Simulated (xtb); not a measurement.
xtb input:

```bash
xtb mol.xyz --gfn 2 --sp --chrg 0 --uhf 0
```
mol.xyz:
```
1

Sr     0.00000000     0.00000000     0.00000000
```

Problem. Which total energy does the run end on?

Solution. -0.46243 Eh (GFN2-xTB).
